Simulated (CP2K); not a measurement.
**AM1 run of C3H5F (allyl fluoride)**

What is the vertical singlet–triplet gap of C3H5F (allyl fluoride) at AM1? 

Program for the calculation: CP2K 2026.2.

3 further runs of the same task are left out: 1 that didn't finish, 2 set aside as unsound or not needed.

## (1) The structure to begin with

The species is C3H5F (9 atoms), meant as a singlet with charge 0. As SMILES, `C=CCF`. The shape is that of a PBE0-D4/def2-TZVP optimisation. This is one conformer, not always the lowest.

Bond lengths: C1–C2 1.324 Å, C2–C3 1.486 Å, C3–F4 1.387 Å, C1–H5 1.084 Å, C1–H6 1.086 Å, C2–H7 1.087 Å, C3–H8 1.096 Å, C3–H9 1.094 Å. Some angles: C1–C2–C3 123.6°, C2–C3–F4 110.3°, C1–C2–H7 120.6°, C3–C2–H7 115.9°, C2–C1–H5 121.7°, C2–C1–H6 121.3°, C2–C3–H8 111.1°, C2–C3–H9 111.2°, F4–C3–H8 106.9°, F4–C3–H9 108.2°.

## (2) The energy at AM1

The input, molecule.xyz:

```xyz
9

C     -0.578000     1.122500    -0.608000
C      0.352500     0.215400    -0.353400
C      0.200500    -0.852800     0.668500
F      0.430500    -2.098200     0.102300
H     -0.422500     1.909200    -1.336700
H     -1.531700     1.114000    -0.089100
H      1.299800     0.230700    -0.886500
H      0.929800    -0.730800     1.477200
H     -0.806800    -0.852300     1.094700
```

The input, calc.inp:

```
&global
   project calc
   run_type ENERGY
   print_level MEDIUM
&end

&force_eval
   method Quickstep
   &dft
      &qs
         method AM1
         eps_default 1.0E-10
         &se
            &coulomb
               cutoff [angstrom] 50
               rc_range [angstrom] 0
            &end
            &exchange
               cutoff [angstrom] 50
               rc_range [angstrom] 0
            &end
         &end
      &end
      &poisson
         periodic NONE
         poisson_solver ANALYTIC
      &end
      &scf
         scf_guess ATOMIC
         eps_scf 1.0E-07
         max_scf 100
         &diagonalization
            algorithm STANDARD
         &end
         &mixing
            method DIRECT_P_MIXING
            alpha 0.4
         &end
      &end
      &print
         &moments
            periodic F
            reference COM
            max_moment 1
         &end
         &mo ON
            energies T
            occupation_numbers T
            ndigits 6
            &each
               qs_scf 0
            &end
            add_last NUMERIC
         &end
         &hirshfeld OFF
         &end
      &end
   &end
   &subsys
      &cell
         abc 14.8 16 14.8
         periodic NONE
      &end
      &topology
         coord_file_name molecule.xyz
         coord_file_format XYZ
         &center_coordinates
         &end
      &end
   &end
&end
```

Command:

```bash
$ OMP_NUM_THREADS=1 cp2k.psmp -i calc.inp > calc.out 2>&1
```

Log, cut to the lines that bear on the results:

```text
CP2K| version string:                                       CP2K version 2026.2
[...]
 GLOBAL| Method name                                                        CP2K
[...]
 GLOBAL| Run type                                                         ENERGY
[...]
                             - Atoms:                                          9
[...]
                             - Spherical basis functions:                     21
[...]
 Number of electrons:                                                         24
[...]
     1 P_Mix/Diag. 0.40E+00    0.0     0.75979957       -28.2160264214 -2.82E+01
[...]
    17 DIIS/Diag.  0.11E-06    0.0     0.00000009       -34.4618376483 -2.63E-13
  *** SCF run converged in    17 steps ***
  Core-core repulsion energy [eV]:                           1503.64250589165181
  Core Hamiltonian energy [eV]:                             -1505.63819661871321
  Two-electron integral energy [eV]:                        -1871.51720384669034
  Electronic energy [eV]:                                   -2441.39679854205815
  Total energy [eV]:                                         -937.75429265040657
  Atomic reference energy [eV]:                               936.06750332355830
  Heat of formation [kcal/mol]:                               -38.89828903602415
[...]
 SE_DIPOLE| Moment [Debye]          0.30521383      -1.60534274      -0.62149525
 SE_DIPOLE| Derivative [a.u.]       0.00000000       0.00000000       0.00000000
 ENERGY| Total FORCE_EVAL ( QS ) energy [hartree]            -34.461837648307053
[...]
```

It took 1.2 s on 1 thread of AMD EPYC 7R43 (Zen 3), shared host; peak memory 0.21 GiB.

## (3) The triplet at the same level

molecule.xyz is that of step 2.

The input, gas.inp:

```
&GLOBAL
 PROJECT_NAME gas
 RUN_TYPE ENERGY
 PRINT_LEVEL MEDIUM
&END GLOBAL
&FORCE_EVAL
 METHOD QS
 &DFT
  CHARGE 0
  MULTIPLICITY 3
  UKS T
  &QS
   METHOD AM1
   EPS_DEFAULT 1.0E-10
   &SE
    &COULOMB
     CUTOFF [angstrom] 50
     RC_RANGE [angstrom] 0
    &END COULOMB
    &EXCHANGE
     CUTOFF [angstrom] 50
     RC_RANGE [angstrom] 0
    &END EXCHANGE
   &END SE
  &END QS
  # cluster boundary conditions
  &POISSON
   PERIODIC NONE
   POISSON_SOLVER ANALYTIC
  &END POISSON
  # SCF settings
  &SCF
   SCF_GUESS ATOMIC
   EPS_SCF 1.0E-07
   MAX_SCF 100
   &DIAGONALIZATION
    ALGORITHM STANDARD
   &END DIAGONALIZATION
   &MIXING
    METHOD DIRECT_P_MIXING
    ALPHA 0.4
   &END MIXING
  &END SCF
  # extra output
  &PRINT
   &MOMENTS
    PERIODIC F
    REFERENCE COM
    MAX_MOMENT 1
   &END MOMENTS
   &MO ON
    ENERGIES T
    OCCUPATION_NUMBERS T
    NDIGITS 6
    &EACH
     QS_SCF 0
    &END EACH
    ADD_LAST NUMERIC
   &END MO
   &HIRSHFELD OFF
   &END HIRSHFELD
  &END PRINT
 &END DFT
 # structure
 &SUBSYS
  # box in angstrom
  &CELL
   ABC [angstrom] 14.8 16 14.8
   PERIODIC NONE
  &END CELL
  &TOPOLOGY
   COORD_FILE_NAME molecule.xyz
   COORD_FILE_FORMAT XYZ
   &CENTER_COORDINATES
   &END CENTER_COORDINATES
  &END TOPOLOGY
 &END SUBSYS
&END FORCE_EVAL
```

Command:

```bash
$ OMP_NUM_THREADS=1 cp2k.psmp -i gas.inp > gas.out 2>&1
```

Log, cut to the lines that bear on the results:

```text
CP2K| version string:                                       CP2K version 2026.2
[...]
 GLOBAL| Method name                                                        CP2K
[...]
 GLOBAL| Run type                                                         ENERGY
[...]
                             - Atoms:                                          9
[...]
                             - Spherical basis functions:                     21
[...]
 Number of electrons:                                                         13
[...]
     1 P_Mix/Diag. 0.40E+00    0.0     0.38585978       -28.2160264214 -2.82E+01
[...]
    25 DIIS/Diag.  0.43E-07    0.0     0.00000004       -34.3678024318 -1.21E-13
  *** SCF run converged in    25 steps ***
  Core-core repulsion energy [eV]:                           1503.64250589165181
  Core Hamiltonian energy [eV]:                             -1501.91963028167243
  Two-electron integral energy [eV]:                        -1873.83667977580944
  Electronic energy [eV]:                                   -2438.83797016957669
  Total energy [eV]:                                         -935.19546427792534
  Atomic reference energy [eV]:                               936.06750332355830
  Heat of formation [kcal/mol]:                                20.10969971639188
[...]
 SE_DIPOLE| Moment [Debye]          0.20115850      -1.41677803      -0.71999684
 SE_DIPOLE| Derivative [a.u.]       0.00000000       0.00000000       0.00000000
 ENERGY| Total FORCE_EVAL ( QS ) energy [hartree]            -34.367802431797301
[...]
```

Wall time 1.2 s (1 thread of AMD EPYC 7R43 (Zen 3), shared host); peak memory 0.21 GiB.

## (4) Summary of results

Level: AM1.

| quantity | value |
| --- | --- |
| singlet: total energy | -34.46184 Eh |
| singlet: dipole moment | 1.75 D |
| singlet: HOMO energy | -10.64 eV |
| singlet: heat of formation | -38.9 kcal/mol |
| triplet: total energy | -34.36780 Eh |
| triplet: dipole moment | 1.60 D |
| triplet: HOMO energy (highest over α and β) | -8.18 eV |
| triplet: heat of formation | 20.1 kcal/mol |
| vertical energy of the triplet above the singlet | 2.559 eV |

In words: At this shape the triplet lies 2.56 eV (247 kJ/mol) above the singlet.
